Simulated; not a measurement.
# HBC, triplet: reading a ladder of total energies

Geometry: a point of a breathe scan, not a stationary point.

```xyz
3

B     0.0000    0.0000    0.1365
C     0.0000    0.0000   -2.0587
H     0.0000    0.0000    1.9222
```

Basis 6-31G. Correlated methods freeze the noble-gas cores, which leaves 8 electrons in 18 orbitals. Prefix R: restricted or restricted open-shell reference.

Full CI is exact within this basis and frozen core; it isn't the basis-set limit.

Runs differ by some tens of microhartree through their thresholds and, for an open shell, their frozen cores, so steps under 0.03 kcal/mol mean nothing.

| level | total energy (hartree) |
| --- | --- |
| RHF | -62.751112 |
| RMP2 | -62.836452 |
| RCCSD* | -62.887913 |
| RCCSD(T)* | -62.894536 |
| RCCSDT | -62.898649 |
| RCCSDT(Q) | -62.899436 |
| RCCSDTQ | -62.899025 |
| full CI | -62.899008 |

**Question.** What is the correlation energy at full CI, and what share of it do RMP2 and RCCSD(T) recover?

**Answer.** E(corr) = -62.899008 − (-62.751112) = -0.147896 hartree = -4.024 eV. RMP2: -0.085340 / -0.147896 = 57.70 %. RCCSD(T): -0.143424 / -0.147896 = 96.98 %.

**Question.** By how many kcal/mol does RCCSD(T) miss full CI (1 hartree = 627.509 kcal/mol), and which steps make up the rest?

**Answer.** -62.894536 − (-62.899008) = 0.004472 hartree = 2.81 kcal/mol. Steps: RCCSDT − RCCSD(T) = -2.58, RCCSDT(Q) − RCCSDT = -0.49, RCCSDTQ − RCCSDT(Q) = 0.26, full CI − RCCSDTQ = 0.01 kcal/mol. With more than one leading determinant such errors change with state and geometry, and needn't cancel in differences.

An asterisk marks runs whose energy the program itself flagged as in doubt.

Run times: 24 timed runs behind this (inputs of 3 atoms) took 0.3 to 40 s of wall time each (median 1.1 s), on one thread of Intel Xeon Platinum 8488C. Among them: CCSD(T)/6-31G (2 runs), 1.1 to 1.9 s each; CCSDT(Q)/6-31G (2 runs), 2.9 to 4 s each; CCSDTQ/6-31G (2 runs), 31 to 40 s each. Launch command: `dft run in.yaml --threads 1 --pin off --events-out ev --progress --plain --max-ram 2393MiB`. The times give a sense of scale, and aren't a controlled comparison. The hosts were shared, and the program was a development build.
